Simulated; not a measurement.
Born–Oppenheimer molecular dynamics of C2H6Al (9 atoms, charge 0, multiplicity 2). It starts at the highest image of a converged band. Of that band: The profile has 2 maxima (images 3, 8) with wells between them (image 5): this band takes more than one step, which may be the mechanism or a detour left from its start path. Neighbouring images differ by up to 2.3 eV, so the band resolves the path poorly. A vibrational analysis at the climbing image gives one clearly imaginary mode, 918i cm⁻¹: a first-order saddle point.

These are results of an electronic-structure code, UKS PBE0-D4/cc-pVDZ, not measurements.

```
ensemble                      : NVE (velocity Verlet)
time step                     : 0.5 fs
steps asked                   : 200
starting velocities drawn for : 300 K
seed                          : 11247
```

First frame:

```xyz
9
Properties=species:S:1:pos:R:3
C -1.056 0.899 -1.496
Al 0.305 0.158 -0.509
C 0.665 -1.262 0.795
H -0.632 1.674 -0.025
H -1.501 1.337 -2.396
H 0.128 1.789 0.457
H 0.480 -2.248 0.339
H 1.705 -1.239 1.155
H -0.006 -1.154 1.663
```

Question: How far do the bonds stretch over the last three quarters of this one trajectory? (Pairs bonded in most of those frames.)

Answer: 
```csv
bond,mean (Å),spread (Å),shortest,longest
C1–Al2,1.840,0.036,1.77,1.90
C1–H5,1.102,0.024,1.06,1.14
Al2–C3,1.970,0.038,1.90,2.02
C3–H7,1.106,0.017,1.06,1.14
C3–H8,1.103,0.023,1.07,1.14
C3–H9,1.104,0.027,1.06,1.15
H4–H6,0.773,0.028,0.73,0.86
```

Mean temperature of the second half: 326 K. The conserved energy stayed within 0.22 meV per atom of its start (net change 0.14 meV per atom), so the integration is sound. A run of 0.1 ps of so small a system gives no equilibrium averages.

Run time: 5 min on 2 threads of Intel(R) Xeon(R) Platinum 8488C (Sapphire Rapids), with other jobs on the host, peak memory 0.2 GiB.
